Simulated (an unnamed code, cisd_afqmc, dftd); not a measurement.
Species: C$_{3}$H$_{3}$, charge 0, doublet. C3H3 (SMILES [CH]1C=C1, doublet).
B3LYP-D3(BJ)/def2-TZVP minimum from the unnamed code:
```xyz
6

C      0.0018     0.0071     0.8842
C      0.0467    -0.6576    -0.4096
C      0.0561     0.6501    -0.4202
H     -0.7909     0.0189     1.6308
H      0.0705    -1.5781    -0.9660
H      0.0930     1.5610    -0.9914
```
Charge 0, spin multiplicity 2.

Property: enthalpy of formation at 298 K (by atomisation, with harmonic B3LYP-D3(BJ) thermal terms and the atoms' measured values of the G2/97 table; no spin-orbit terms), in kJ/mol. UHF or UKS for unpaired electrons; spin-orbit terms are left out. Correlated methods leave the cores frozen. Rows without X2C or -DK are non-relativistic. The Monte Carlo rows (phaseless AFQMC, CISD trial, step 0.005/hartree) carry one-sigma bars that omit the constraint's bias. Outlying blocks are dropped, and bars are widened where a walk drifts. Over all cases where full CI ran beside it in this data, AFQMC minus full CI had a median of +0.1 mEh and passed +0.4 mEh in a tenth of the cases. CBS(X,Y): correlation extrapolated as X^-3, Hartree-Fock from the larger set (Q,5: extrapolated as (X+1)exp(-9√X)). A bracket is a step between two methods taken in the basis named. The functionals are non-relativistic, so their misses hold any scalar relativity. '+ core + X2C': CCSD(T) terms for core correlation (cc-pwCVTZ) and scalar relativity (cc-pVTZ-DK). For partners of very few electrons the exact lower level stands in for a higher one.

Measured: 116.4 kcal/mol, 486.8 kJ/mol (Active Thermochemical Tables 1.112 (ions: stationary electron), as tabulated in the package chemicals); atomic spin-orbit terms, which the calculations lack, would raise the computed values.

```
level                                                                                   program  enthalpy of formation at 298 K (kJ/mol)  error against that value
--------------------------------------------------------------------------  -------------------  ---------------------------------------  ------------------------
PBE-D3(BJ)/def2-TZVPD                                                           unnamed + dftd3                                    375.6                    -111.2
B3LYP-D4/def2-TZVPD                                                             unnamed + dftd4                                    475.3                     -11.5
PBE0-D3(BJ)/def2-TZVPD                                                          unnamed + dftd3                                    431.6                     -55.2
MP2/CBS(cc-pVQZ,cc-pV5Z)                                                                unnamed                                    434.5                     -52.3
CCSD/aug-cc-pVDZ                                                                        unnamed                                    720.7                     233.9
CCSD(T)/cc-pVDZ                                                                         unnamed                                    694.3                     207.5
CCSD(T)/CBS(cc-pVTZ,cc-pVQZ) + core + X2C                                               unnamed                                    484.3                      -2.5
CCSDT(Q)/cc-pVDZ                                                                        unnamed                                    692.2                     205.4
CCSD(T)/CBS(cc-pVQZ,cc-pV5Z) + [AFQMC/CISD - CCSD(T)]/cc-pVDZ + core + X2C  unnamed + cisd_afqmc                              483.1 ± 1.3                      -3.7
CCSD(T)/CBS(cc-pVQZ,cc-pV5Z) + [CCSDT(Q) - CCSD(T)]/cc-pVDZ + core + X2C                unnamed                                    483.5                      -3.3
```
